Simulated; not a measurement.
Job for chloroform cation (CHCl3), SMILES ClC(Cl)Cl (connectivity only; charge and spin as stated), charge +1, multiplicity 2, PBE-D3(BJ)/def2-SVP.

Input:
```yaml
crystal:
  periodic: [false, false, false]
  atoms:
    - {symbol: Cl, position_ang: [-1.47049984, 0.84899348, -0.05850881]}
    - {symbol: C, position_ang: [0.00000000, -0.00000000, 0.26199469]}
    - {symbol: Cl, position_ang: [-0.00000000, -1.69798696, -0.05850881]}
    - {symbol: Cl, position_ang: [1.47049984, 0.84899348, -0.05850881]}
    - {symbol: H, position_ang: [0.00000000, 0.00000001, 1.41198110]}
basis:
  gaussian:
    orbitals: def2-SVP
hamiltonian:
  xc: pbe
  dispersion: d3bj
total_charge: 1
magnetization: {spin_polarized: true, initial_magnetization: 1}
relax: {f_tol: 0.002, max_steps: 200}
```

Output:

```
WARN dft: RAYON_NUM_THREADS=1 ignored (pool sized by the plan → 1); use --threads N
Functional definition: PBE
integrals: 0.03 GiB planned
801 factors; their error is unknown
mean field: 0.20 GiB planned
mean field evaluation 1: about -38576.0008 eV, gradient 3.2e1 eV
mean field evaluation 2: about -38559.7635 eV, gradient 6.2e1 eV
mean field evaluation 4: about -38581.0251 eV, gradient 1.4e0 eV
mean field evaluation 8: about -38581.0345 eV, gradient 2.6e-2 eV
mean field evaluation 16: about -38580.9872 eV, gradient 5.4e-5 eV
mean field evaluation 32: about -38580.3831 eV, gradient 5.4e0 eV
mean field evaluation 64: about -38580.9587 eV, gradient 1.8e0 eV
mean field -38580.98715243 eV, -1417.8251267196 hartree, gradient 1.8e-5 eV, S^2 0.751288; 5 other end points of the search recorded, 0 dependent functions left out
the calculation of the forces begins
reference -38580.98717523 eV, -1417.8251275572 hartree; 29, 28 occupied and 44, 45 virtual orbitals, 801 factors
relax step   1: F+E_penalty+E_count = -38581.13403272 eV  Δ(F+E_penalty+E_count) = +0.000e0 eV  max|allowed force component| = 6.240e-1 eV/Å  Δτ_max = 0.0000 Å  (171 SCF iters, accepted)
these checks for a lower state are left out or cut short: starts, cluster_reference, orbital_swaps, neighbouring_geometries, increment
integrals: 0.03 GiB planned
801 factors; their error is unknown
mean field: 0.20 GiB planned
mean field -38581.00342446 eV, -1417.8257247055 hartree, gradient 1.7e-5 eV, S^2 0.751297; 0 other end points of the search recorded, 0 dependent functions left out
the calculation of the forces begins
reference -38581.00344729 eV, -1417.8257255446 hartree; 29, 28 occupied and 44, 45 virtual orbitals, 801 factors
relax step   2: F+E_penalty+E_count = -38581.14981445 eV  Δ(F+E_penalty+E_count) = -1.578e-2 eV  max|allowed force component| = 3.175e-1 eV/Å  Δτ_max = 0.0105 Å  (38 SCF iters, accepted)
these checks for a lower state are left out or cut short: starts, cluster_reference, orbital_swaps, neighbouring_geometries, increment
integrals: 0.03 GiB planned
801 factors; their error is unknown
mean field: 0.20 GiB planned
mean field -38581.01019261 eV, -1417.8259734306 hartree, gradient 8.2e-6 eV, S^2 0.751308; 0 other end points of the search recorded, 0 dependent functions left out
the calculation of the forces begins
reference -38581.01021551 eV, -1417.8259742720 hartree; 29, 28 occupied and 44, 45 virtual orbitals, 801 factors
relax step   3: F+E_penalty+E_count = -38581.15608468 eV  Δ(F+E_penalty+E_count) = -6.270e-3 eV  max|allowed force component| = 4.701e-2 eV/Å  Δτ_max = 0.0112 Å  (39 SCF iters, accepted)
these checks for a lower state are left out or cut short: starts, cluster_reference, orbital_swaps, neighbouring_geometries, increment
integrals: 0.03 GiB planned
801 factors; their error is unknown
mean field: 0.20 GiB planned
mean field evaluation 96: about -38581.0103 eV, gradient 1.6e-5 eV
mean field -38581.01033926 eV, -1417.8259788197 hartree, gradient 1.2e-5 eV, S^2 0.751302; 0 other end points of the search recorded, 0 dependent functions left out
the calculation of the forces begins
reference -38581.01036214 eV, -1417.8259796607 hartree; 29, 28 occupied and 44, 45 virtual orbitals, 801 factors
relax step   4: F+E_penalty+E_count = -38581.15617106 eV  Δ(F+E_penalty+E_count) = -8.638e-5 eV  max|allowed force component| = 3.024e-2 eV/Å  Δτ_max = 0.0038 Å  (32 SCF iters, accepted)
these checks for a lower state are left out or cut short: starts, cluster_reference, orbital_swaps, neighbouring_geometries, increment
integrals: 0.03 GiB planned
801 factors; their error is unknown
mean field: 0.20 GiB planned
mean field -38581.01033627 eV, -1417.8259787098 hartree, gradient 9.4e-6 eV, S^2 0.751300; 0 other end points of the search recorded, 0 dependent functions left out
the calculation of the forces begins
reference -38581.01035915 eV, -1417.8259795509 hartree; 29, 28 occupied and 44, 45 virtual orbitals, 801 factors
relax step   5: F+E_penalty+E_count = -38581.15618979 eV  Δ(F+E_penalty+E_count) = -1.873e-5 eV  max|allowed force component| = 1.907e-2 eV/Å  Δτ_max = 0.0016 Å  (34 SCF iters, accepted)
these checks for a lower state are left out or cut short: starts, cluster_reference, orbital_swaps, neighbouring_geometries, increment
integrals: 0.03 GiB planned
801 factors; their error is unknown
mean field: 0.20 GiB planned
mean field -38581.01034569 eV, -1417.8259790560 hartree, gradient 1.2e-5 eV, S^2 0.751302; 0 other end points of the search recorded, 0 dependent functions left out
the calculation of the forces begins
reference -38581.01036858 eV, -1417.8259798971 hartree; 29, 28 occupied and 44, 45 virtual orbitals, 801 factors
relax step   6: F+E_penalty+E_count = -38581.15619592 eV  Δ(F+E_penalty+E_count) = -6.126e-6 eV  max|allowed force component| = 1.577e-4 eV/Å  Δτ_max = 0.0004 Å  (28 SCF iters, accepted)
integrals: 0.03 GiB planned
801 factors; their error is unknown
mean field: 0.20 GiB planned
mean field evaluation 128: about -38581.0564 eV, gradient 3.9e-1 eV
mean field evaluation 160: about -38579.6155 eV, gradient 7.6e0 eV
mean field evaluation 192: about -38581.0040 eV, gradient 8.2e-1 eV
mean field -38581.01034569 eV, -1417.8259790560 hartree, gradient 1.2e-5 eV, S^2 0.751302; 7 other end points of the search recorded, 0 dependent functions left out
the calculation of the forces begins
reference -38581.01036858 eV, -1417.8259798971 hartree; 29, 28 occupied and 44, 45 virtual orbitals, 801 factors
Total energy: -38581.15621880 eV, -1417.8313397941 hartree
Atom 0 at    -1.488904     0.859608    -0.064347 Å, force     0.000004    -0.000001    -0.000024 eV/Å
Atom 1 at     0.000000     0.000001     0.271435 Å, force    -0.000000    -0.000012    -0.000085 eV/Å
Atom 2 at    -0.000000    -1.719224    -0.064353 Å, force    -0.000000     0.000011    -0.000024 eV/Å
Atom 3 at     1.488904     0.859608    -0.064347 Å, force    -0.000004    -0.000001    -0.000024 eV/Å
Atom 4 at     0.000000     0.000007     1.420063 Å, force     0.000000     0.000003     0.000158 eV/Å
Dipole moment:    -0.000000     0.000008     0.249305 e Å
```

Self-consistency was reached. The relaxation started from a threefold-symmetric (C3v) geometry and kept that symmetry; no vibrational frequencies were computed, so a lower, less symmetric structure is not ruled out. The dipole moment of an ion depends on the choice of origin.

Cost: around 40 core-seconds (rough).
